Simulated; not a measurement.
Energy profile

The step: C₂H₄ClF (FCCCl) → C₂H₃F (C=CF) + HCl; bonds formed: Cl1–H8; bonds broken: Cl1–C2, C5–H8 (atoms numbered as in the saddle structure below).

Cl1  (-1.476, -1.583, 0.628)
C2  (-0.218, 0.089, -0.717)
H3  (0.027, -0.711, -1.399)
H4  (-1.128, 0.650, -0.884)
C5  (0.666, 0.425, 0.296)
F6  (0.446, 1.555, 0.996)
H7  (1.707, 0.115, 0.282)
H8  (-0.025, -0.540, 0.797)
(Å)

Electronic energies by CCSD(T) at an estimated basis limit (MP2 extrapolated from triple and quadruple zeta, plus CCSD(T) − MP2 in triple zeta), on PBE0-D4/def2-TZVP structures; C₂H₄ClF, singlet; no counterpoise correction. Program: an electronic-structure code. Basis: def2-TZVPP and def2-QZVPP. Cores are frozen in the correlated methods. Extrapolation: Hartree–Fock as exp(−7.88 √X), correlation as X^−2.97.

Give the profile in kcal/mol, counted from the start structure. (An estimate is asked for; the value comes from the calculation.)

By the calculation:
| point | kcal/mol |
| --- | --- |
| start structure | 0.00 |
| saddle | 68.17 |
| end structure | 15.34 |
| separated: HCl (Cl1, H8; singlet) + C₂H₃F (linked as [CH2][CH][F]; C2, H3, H4, C5, F6, H7; singlet) | 17.49 |

No T1 diagnostic of these runs exceeds 0.024.

For scale, one of the runs: CCSD(T)/def2-TZVPP, 191 basis functions, launched by `dft run in.yaml --threads 2 --pin off --events-out ev --progress --plain --max-ram 4352MiB`. Time: 65 s of wall clock on 2 CPU threads of an Arm Neoverse V2; the host was shared. Peak host memory: 2.2 GiB.
